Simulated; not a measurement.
Which isomer of C4H4O gives these data?

These gas-phase data were calculated for one isomer of C4H4O at PBE-D3(BJ)/def2-SVP (harmonic, unscaled wavenumbers; equilibrium rotational constants with average atomic masses):

| Item | Value |
| --- | --- |
| rotational constants | 9.39, 9.122, 4.627 GHz |
| all wavenumbers above 1500 cm⁻¹ | 3220, 3213, 3195, 3184, 1557 |
| dipole moment | 0.62 D (PBE0/def2-TZVPD) |

Candidates:

(1) `C=CC=C=O`, a singlet
(2) `c1ccoc1`, a singlet

Problem. Assign the data to one candidate and say why.

Solution. Candidate (2). No mode falls between 1950 and 2350 cm⁻¹, where the C=C=X stretch of (1) would stand.

The same quantities for all candidates:

```
     rotational constants (GHz)         wavenumbers above 1500 cm⁻¹  dipole (D)  E above the lowest, PBE-D3(BJ)/def2-SVP (kcal/mol)
(1)         40.85, 2.321, 2.196  3188, 3106, 3094, 3083, 2192, 1641        1.00                                                16.2
(2)          9.39, 9.122, 4.627        3220, 3213, 3195, 3184, 1557        0.62                                                 0.0
```

Each candidate is one conformer. Programs: an electronic-structure code.

Run times: 6 timed runs behind this (inputs of 9 atoms) needed 27 s to 3.6 min of wall time each (median 35 s), on one thread of AMD EPYC (Zen 3). Launch command: `dft run input.yaml --threads 1 --pin off --max-ram 2610MiB --events-out events.jsonl --progress --plain --runs-dir runs`. The hosts were shared, and the program was a development build.
